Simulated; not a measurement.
# CH₃SSi+: an energy map over angle C2–Si1–H5 and angle H4–Si1–H5

Aim: map the energy of CH₃SSi, SMILES [SiH3][C+]=S, charge +1 over two coordinates, and find its wells, ridges and stiffness.

Method: RKS PBE-D4/def2-TZVP; program: unnamed code.

### 1 The system as given

SMILES `[SiH3][C+]=S`, 6 atoms, charge 1, spin multiplicity 1.

Atoms are counted from 1 here; the program's logs count them from 0.

Bond lengths: Si1–C2 1.914 Å, Si1–H4 1.496 Å, Si1–H5 1.497 Å, Si1–H6 1.497 Å, C2–S3 1.513 Å. Angles: C2–Si1–H4 102.5°, C2–Si1–H5 102.2°, C2–Si1–H6 102.1°, H4–Si1–H5 115.6°, H4–Si1–H6 115.6°, H5–Si1–H6 115.6°, Si1–C2–S3 179.5°.

Geometry (Å):

```csv
atom,x (Å),y (Å),z (Å)
Si1,-0.4093,0.5072,-0.3315
C2,0.6572,-0.8260,0.5332
S3,1.5092,-1.8701,1.2221
H4,-1.5710,-0.2877,-0.8391
H5,0.5246,1.0291,-1.3780
H6,-0.7105,1.4476,0.7932
```

This geometry comes from a loose relaxation at PBE in a small basis, which is not shown.

### 2 The minimum at this level

The input, input.yaml:

```yaml
crystal:
  periodic: [false, false, false]
  atoms:
    - { symbol: Si, position_ang: [-0.409296, 0.507171, -0.331454] }
    - { symbol: C, position_ang: [0.657158, -0.826031, 0.533188] }
    - { symbol: S, position_ang: [1.509152, -1.870114, 1.22213] }
    - { symbol: H, position_ang: [-1.571041, -0.287725, -0.839073] }
    - { symbol: H, position_ang: [0.524585, 1.029136, -1.377992] }
    - { symbol: H, position_ang: [-0.710549, 1.447562, 0.7932] }
total_charge: 1
basis:
  gaussian: { orbitals: def2-TZVP }
hamiltonian:
  xc: pbe
  dispersion: d4
output:
  forces: true
relax:
  f_tol: 0.003
  max_steps: 120
```

The run is started by

```
dft run input.yaml --threads 1 --pin off --max-ram 2560MiB --backend cpu --events-out ev --progress --plain --runs-dir out
```

The log of the run (excerpt; [...] marks lines left out):

```text
Warning: RAYON_NUM_THREADS=1 ignored (pool sized by the plan → 1); use --threads N
[...]
Functional definition: PBE
[...]
825 factors; their error is unknown
[...]
mean field -19780.45663298 eV, -726.9183735869 hartree, gradient 5.9e-5 eV, S^2 0.000000; 0 other end points of the search recorded, 0 dependent functions left out
[...]
reference -19780.45667347 eV, -726.9183750748 hartree; 19, 19 occupied and 104, 104 virtual orbitals, 825 factors
relax step   1: F+E_penalty+E_count = -19780.55394695 eV  Δ(F+E_penalty+E_count) = +0.000e0 eV  max|allowed force component| = 4.045e-1 eV/Å  Δτ_max = 0.0000 Å  (26 SCF iters, accepted)
[...]
relax step   4: F+E_penalty+E_count = -19780.56035183 eV  Δ(F+E_penalty+E_count) = -2.057e-5 eV  max|allowed force component| = 9.380e-3 eV/Å  Δτ_max = 0.0011 Å  (20 SCF iters, accepted)
[...]
relax step   5: F+E_penalty+E_count = -19780.56036778 eV  Δ(F+E_penalty+E_count) = -1.595e-5 eV  max|allowed force component| = 2.268e-4 eV/Å  Δτ_max = 0.0029 Å  (29 SCF iters, accepted)
825 factors; their error is unknown
[...]
mean field -19780.46260750 eV, -726.9185931465 hartree, gradient 1.4e-5 eV, S^2 0.000000; 1 other end points of the search recorded, 0 dependent functions left out
[...]
reference -19780.46264787 eV, -726.9185946300 hartree; 19, 19 occupied and 104, 104 virtual orbitals, 825 factors
Total energy: -19780.56040815 eV, -726.9221872540 hartree
Atom 0 at    -0.406615     0.506586    -0.329519 Å, force     0.000094     0.000167     0.000052 eV/Å
Atom 1 at     0.654757    -0.816221     0.530650 Å, force     0.000135     0.000037     0.000091 eV/Å
Atom 2 at     1.494398    -1.861945     1.211060 Å, force    -0.000167    -0.000193    -0.000100 eV/Å
Atom 3 at    -1.556906    -0.292434    -0.830111 Å, force     0.000120    -0.000227     0.000120 eV/Å
Atom 4 at     0.521776     1.023393    -1.370304 Å, force    -0.000110     0.000104     0.000010 eV/Å
Atom 5 at    -0.707401     1.440619     0.788223 Å, force    -0.000074     0.000112    -0.000173 eV/Å
Dipole moment:     0.020142    -0.025089     0.016322 e Å
```

It took 15 s on 1 thread of Arm Neoverse V2, shared host; peak memory 0.18 GiB.

The steps of the relaxation:

| step | energy from step 1 (eV) | largest force component (eV/Å) |
| --- | --- | --- |
| 1 | 0.0000 | 0.4045 |
| 2 | -0.0054 | 0.1829 |
| 3 | -0.0064 | 0.0219 |
| 4 | -0.0064 | 0.0094 |
| 5 | -0.0064 | 0.0002 |

Close pairs (by a distance rule), those that changed most:

```csv
bond,before (Å),after (Å),change (Å)
Si1–C2,1.914,1.902,-0.012
C2–S3,1.513,1.504,-0.010
Si1–H6,1.497,1.487,-0.009
Si1–H5,1.497,1.487,-0.009
Si1–H4,1.496,1.487,-0.009
```

### 3 Plan of the scan

The axes are (1) angle C2–Si1–H5: 15 values from 77.1 to 127.1 °; (2) angle H4–Si1–H5: 15 values from 90.7 to 140.7 °.

Nothing else is relaxed (all other coordinates rigid). Energies count from the relaxed molecule at the same level. Points are written as (first, second).

Of the runs on the grid, 3 are shown in the steps below; the others differ only in the two coordinates.

### 4 The run at (116.4°, 105.0°)

The input, input.yaml:

```yaml
crystal:
  periodic: [false, false, false]
  atoms:
    - { symbol: Si, position_ang: [-0.406615, 0.506586, -0.329519] }
    - { symbol: C, position_ang: [0.266127, -0.872021, 0.794349] }
    - { symbol: S, position_ang: [0.798459, -1.961907, 1.683318] }
    - { symbol: H, position_ang: [-1.448268, -0.243399, -1.080968] }
    - { symbol: H, position_ang: [0.521776, 1.023393, -1.370304] }
    - { symbol: H, position_ang: [-0.707401, 1.440619, 0.788223] }
total_charge: 1
basis:
  gaussian: { orbitals: def2-TZVP }
hamiltonian:
  xc: pbe
  dispersion: d4
output:
  forces: true
```

The run is started by

```
dft run input.yaml --threads 1 --pin off --max-ram 2560MiB --backend cpu --events-out ev --progress --plain --runs-dir out
```

The log of the run (excerpt; [...] marks lines left out):

```text
Warning: RAYON_NUM_THREADS=1 ignored (pool sized by the plan → 1); use --threads N
[...]
Functional definition: PBE
[...]
825 factors; their error is unknown
[...]
mean field -19780.30889512 eV, -726.9129443208 hartree, gradient 2.2e-5 eV, S^2 0.000000; 0 other end points of the search recorded, 0 dependent functions left out
[...]
reference -19780.30893547 eV, -726.9129458037 hartree; 19, 19 occupied and 104, 104 virtual orbitals, 825 factors
Total energy: -19780.40653632 eV, -726.9165325686 hartree
Atom 0 at    -0.406615     0.506586    -0.329519 Å, force    -0.197383     0.008797    -0.139929 eV/Å
Atom 1 at     0.266127    -0.872021     0.794349 Å, force     0.454800    -0.039528    -0.432381 eV/Å
Atom 2 at     0.798459    -1.961907     1.683318 Å, force    -0.086190    -0.000439     0.086186 eV/Å
Atom 3 at    -1.448268    -0.243399    -1.080968 Å, force    -0.330255     0.031157     0.313511 eV/Å
Atom 4 at     0.521776     1.023393    -1.370304 Å, force     0.441183    -0.115934     0.306525 eV/Å
Atom 5 at    -0.707401     1.440619     0.788223 Å, force    -0.282156     0.115946    -0.133913 eV/Å
Dipole moment:     0.032512    -0.027878     0.028464 e Å
```

Wall time 2.3 s (1 thread of Arm Neoverse V2, shared host); peak memory 0.12 GiB.

Energy on the map's scale: 14.8 kJ/mol.

### 5 The run at (95.0°, 133.6°)

The input, input.yaml:

```yaml
crystal:
  periodic: [false, false, false]
  atoms:
    - { symbol: Si, position_ang: [-0.406615, 0.506586, -0.329519] }
    - { symbol: C, position_ang: [0.825124, -0.757512, 0.378362] }
    - { symbol: S, position_ang: [1.799478, -1.756793, 0.938332] }
    - { symbol: H, position_ang: [-1.647647, -0.311808, -0.377108] }
    - { symbol: H, position_ang: [0.521776, 1.023393, -1.370304] }
    - { symbol: H, position_ang: [-0.707401, 1.440619, 0.788223] }
total_charge: 1
basis:
  gaussian: { orbitals: def2-TZVP }
hamiltonian:
  xc: pbe
  dispersion: d4
output:
  forces: true
```

The run is started by

```
dft run input.yaml --threads 1 --pin off --max-ram 2560MiB --backend cpu --events-out ev --progress --plain --runs-dir out
```

The log of the run (excerpt; [...] marks lines left out):

```text
Warning: RAYON_NUM_THREADS=1 ignored (pool sized by the plan → 1); use --threads N
[...]
Functional definition: PBE
[...]
825 factors; their error is unknown
[...]
mean field -19780.27119331 eV, -726.9115588048 hartree, gradient 2.2e-5 eV, S^2 0.000000; 0 other end points of the search recorded, 0 dependent functions left out
[...]
reference -19780.27123343 eV, -726.9115602790 hartree; 19, 19 occupied and 104, 104 virtual orbitals, 825 factors
Total energy: -19780.36936267 eV, -726.9151664623 hartree
Atom 0 at    -0.406615     0.506586    -0.329519 Å, force     0.040318     0.007714     0.705478 eV/Å
Atom 1 at     0.825124    -0.757512     0.378362 Å, force    -0.135412     0.027451     0.313844 eV/Å
Atom 2 at     1.799478    -1.756793     0.938332 Å, force     0.053503    -0.038214    -0.036442 eV/Å
Atom 3 at    -1.647647    -0.311808    -0.377108 Å, force     0.084133    -0.169210    -0.706921 eV/Å
Atom 4 at     0.521776     1.023393    -1.370304 Å, force    -0.421688     0.007921    -0.354585 eV/Å
Atom 5 at    -0.707401     1.440619     0.788223 Å, force     0.379147     0.164338     0.078625 eV/Å
Dipole moment:     0.008496    -0.011532    -0.042784 e Å
```

Wall time 2.1 s (1 thread of Arm Neoverse V2, shared host); peak memory 0.12 GiB.

On the map this point reads 18.4 kJ/mol.

### 6 Point (102.1°, 115.7°)

The input, input.yaml:

```yaml
crystal:
  periodic: [false, false, false]
  atoms:
    - { symbol: Si, position_ang: [-0.406615, 0.506586, -0.329519] }
    - { symbol: C, position_ang: [0.655087, -0.816131, 0.530381] }
    - { symbol: S, position_ang: [1.494988, -1.861785, 1.210579] }
    - { symbol: H, position_ang: [-1.556786, -0.292386, -0.830465] }
    - { symbol: H, position_ang: [0.521776, 1.023393, -1.370304] }
    - { symbol: H, position_ang: [-0.707401, 1.440619, 0.788223] }
total_charge: 1
basis:
  gaussian: { orbitals: def2-TZVP }
hamiltonian:
  xc: pbe
  dispersion: d4
output:
  forces: true
```

The run is started by

```
dft run input.yaml --threads 1 --pin off --max-ram 2560MiB --backend cpu --events-out ev --progress --plain --runs-dir out
```

The log of the run (excerpt; [...] marks lines left out):

```text
Warning: RAYON_NUM_THREADS=1 ignored (pool sized by the plan → 1); use --threads N
[...]
Functional definition: PBE
[...]
825 factors; their error is unknown
[...]
mean field -19780.46260748 eV, -726.9185931459 hartree, gradient 3.6e-5 eV, S^2 0.000000; 0 other end points of the search recorded, 0 dependent functions left out
[...]
reference -19780.46264785 eV, -726.9185946293 hartree; 19, 19 occupied and 104, 104 virtual orbitals, 825 factors
Total energy: -19780.56040783 eV, -726.9221872424 hartree
Atom 0 at    -0.406615     0.506586    -0.329519 Å, force     0.000683     0.000341    -0.000891 eV/Å
Atom 1 at     0.655087    -0.816131     0.530381 Å, force    -0.000479    -0.000193     0.000420 eV/Å
Atom 2 at     1.494988    -1.861785     1.210579 Å, force    -0.000063    -0.000123    -0.000189 eV/Å
Atom 3 at    -1.556786    -0.292386    -0.830465 Å, force     0.000060    -0.000415     0.000762 eV/Å
Atom 4 at     0.521776     1.023393    -1.370304 Å, force    -0.000028     0.000518     0.000044 eV/Å
Atom 5 at    -0.707401     1.440619     0.788223 Å, force    -0.000174    -0.000128    -0.000146 eV/Å
Dipole moment:     0.020102    -0.025113     0.016399 e Å
```

It took 2.2 s on 1 thread of Arm Neoverse V2, shared host; peak memory 0.12 GiB.

That is 0.0 kJ/mol from the zero.

### 7 All points together

225 points were computed. Energies in kJ/mol, from the relaxed molecule at the same level:

```
angle H4–Si1–H5 (°) ↓, angle C2–Si1–H5 (°) →  77.1  80.7  84.3  87.8  91.4  95.0  98.5  102.1  105.7  109.3  112.8  116.4  120.0  123.5  127.1
                                       140.7  65.6  55.7  47.6  41.4  36.7  33.8  32.5   32.8   34.7   38.3   43.3   50.1   58.5   68.3   80.0
                                       137.1  57.3  47.5  39.4  33.2  28.4  25.4  23.9   24.0   25.7   29.0   33.6   40.0   48.0   57.3   68.5
                                       133.6  50.4  40.7  32.6  26.4  21.6  18.4  16.9   16.8   18.3   21.3   25.6   31.6   39.2   48.0   58.7
                                       130.0  44.6  34.9  26.9  20.7  15.9  12.6  11.0   10.7   12.0   14.7   18.8   24.4   31.6   40.0   50.1
                                       126.4  39.9  30.4  22.5  16.3  11.4   8.1   6.4    6.0    7.1    9.6   13.4   18.7   25.5   33.4   43.1
                                       122.9  36.7  27.2  19.4  13.2   8.4   5.0   3.2    2.7    3.6    5.9    9.5   14.5   20.9   28.5   37.7
                                       119.3  34.5  25.2  17.4  11.3   6.5   3.2   1.3    0.7    1.4    3.6    6.9   11.7   17.8   25.0   33.8
                                       115.7  33.6  24.5  16.8  10.8   6.0   2.6   0.7    0.0    0.7    2.6    5.8   10.3   16.1   23.0   31.4
                                       112.1  34.0  25.0  17.4  11.5   6.7   3.4   1.4    0.7    1.2    3.1    6.1   10.4   15.9   22.5   30.6
                                       108.6  35.5  26.7  19.3  13.4   8.7   5.4   3.4    2.7    3.2    4.9    7.7   11.9   17.2   23.6   31.3
                                       105.0  38.2  29.6  22.4  16.6  12.1   8.8   6.8    6.0    6.5    8.1   10.9   14.8   20.0   26.2   33.7
                                       101.4  42.2  33.8  26.7  21.1  16.7  13.5  11.6   10.8   11.2   12.8   15.5   19.3   24.3   30.3   37.6
                                        97.9  47.2  39.1  32.2  26.7  22.4  19.3  17.4   16.7   17.1   18.7   21.3   25.1   30.0   35.8   42.9
                                        94.3  53.5  45.6  39.0  33.7  29.5  26.5  24.8   24.1   24.6   26.1   28.7   32.5   37.3   43.1   50.0
                                        90.7  61.0  53.4  47.0  41.9  37.9  35.1  33.4   32.9   33.4   35.0   37.6   41.4   46.2   51.8   58.7
```

On the same grid, largest force on an atom (eV/Å):

```
angle H4–Si1–H5 (°) ↓, angle C2–Si1–H5 (°) →  77.1  80.7  84.3  87.8  91.4  95.0  98.5  102.1  105.7  109.3  112.8  116.4  120.0  123.5  127.1
                                       140.7  1.46  1.20  1.04  1.03  1.02  1.04  1.12   1.22   1.33   1.45   1.56   1.69   1.82   1.94   2.06
                                       137.1  1.45  1.20  0.96  0.89  0.88  0.88  0.96   1.05   1.16   1.28   1.40   1.53   1.66   1.79   1.91
                                       133.6  1.44  1.20  0.96  0.76  0.74  0.73  0.79   0.89   1.00   1.12   1.24   1.37   1.50   1.63   1.76
                                       130.0  1.43  1.19  0.96  0.75  0.59  0.59  0.61   0.71   0.82   0.94   1.07   1.20   1.34   1.47   1.61
                                       126.4  1.43  1.19  0.96  0.75  0.54  0.44  0.44   0.53   0.64   0.77   0.89   1.03   1.17   1.30   1.45
                                       122.9  1.42  1.18  0.96  0.75  0.54  0.35  0.29   0.36   0.47   0.60   0.73   0.86   1.01   1.14   1.34
                                       119.3  1.41  1.18  0.96  0.75  0.55  0.35  0.17   0.18   0.29   0.42   0.56   0.73   0.91   1.08   1.27
                                       115.7  1.41  1.18  0.96  0.75  0.55  0.36  0.18   0.00   0.18   0.35   0.52   0.69   0.86   1.03   1.21
                                       112.1  1.40  1.17  0.96  0.76  0.56  0.38  0.28   0.17   0.16   0.33   0.49   0.66   0.83   0.99   1.17
                                       108.6  1.40  1.17  0.96  0.76  0.63  0.54  0.44   0.33   0.30   0.32   0.48   0.64   0.80   0.96   1.13
                                       105.0  1.39  1.17  0.96  0.85  0.78  0.69  0.59   0.49   0.45   0.45   0.48   0.63   0.79   0.94   1.10
                                       101.4  1.39  1.17  1.05  0.99  0.92  0.83  0.73   0.63   0.60   0.61   0.61   0.64   0.78   0.93   1.09
                                        97.9  1.39  1.22  1.17  1.11  1.04  0.95  0.86   0.75   0.75   0.76   0.76   0.76   0.81   0.93   1.08
                                        94.3  1.39  1.33  1.28  1.22  1.15  1.06  0.97   0.90   0.91   0.91   0.92   0.92   0.93   0.97   1.09
                                        90.7  1.45  1.42  1.38  1.32  1.24  1.15  1.06   1.05   1.06   1.07   1.08   1.09   1.09   1.10   1.15
```

### 8 Results

| quantity | value |
| --- | --- |
| lowest point | (102.1°, 115.7°), 0.0 kJ/mol |
| highest computed point | (127.1°, 140.7°), 80.0 kJ/mol above the lowest |
| largest force on an atom (eV/Å) | 0.00 at (102.1°, 115.7°) to 2.06 at (127.1°, 140.7°); 0.00 at the lowest point |
| time for the whole task | 8.8 min on 1 thread, shared host |

The lowest computed point is at (102.1°, 115.7°), which is the relaxed molecule at the same level itself. The grid shows no well of another kind. The highest computed point, (127.1°, 140.7°), lies 80.0 kJ/mol above the lowest. Round the minimum the two coordinates are nearly uncoupled.
